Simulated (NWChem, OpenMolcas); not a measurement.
**PO2 (SMILES [O]P=O): the energy, rung by rung**

PO2: 3 atoms, total charge 0, spin state doublet. SMILES: `[O]P=O`. The shape is that of a GFN2-xTB optimisation.

| atom | x (Å) | y (Å) | z (Å) |
| --- | --- | --- | --- |
| O | 0.3317 | 1.2263 | 0.3177 |
| P | -0.4039 | 0.0770 | -0.2121 |
| O | 0.0722 | -1.3033 | -0.1055 |

Each level gives the energy change with the O1–P2 bond stretched from 1.464 to 1.830 Å (eV). The values are calculated.

| level | kind | program | value (eV) | CPU time (all runs) |
| --- | --- | --- | --- | --- |
| ROHF/STO-3G | Hartree–Fock | OpenMolcas | -0.81 | – |
| USVWN5/STO-3G | LDA | OpenMolcas | 0.05 | – |
| UPBE/STO-3G | GGA | OpenMolcas | -0.23 | – |
| U-r2SCAN/STO-3G | meta-GGA | OpenMolcas | -0.14 | – |
| UB3LYP/STO-3G | global hybrid | OpenMolcas | ? | – |
| UM06-2X/STO-3G | hybrid meta-GGA | OpenMolcas | -0.15 | – |
| UPBE0/STO-3G | global hybrid | OpenMolcas | -0.15 | – |
| CASSCF(3,3)/x2c-SVPall (DKH2) | multireference | NWChem | 0.65 | 84 s |
| FCI/STO-3G | exact in the basis | OpenMolcas | -0.44 | – |

Question: Estimate the missing values from the other rows.

Answer: As computed at these levels: UB3LYP/STO-3G: -0.22 eV. The first shape isn't each level's own minimum. The values span -0.81 to 0.65 eV. High-level rows in very small sets aren't better than simpler rows in larger ones. CPU times are rough (shared hosts, several kinds of processor): they show what a rung costs within a factor of a few.

Hardware for the timed run behind this: one thread of Intel Xeon Platinum 8488C (Sapphire Rapids). The machine was shared with other jobs.
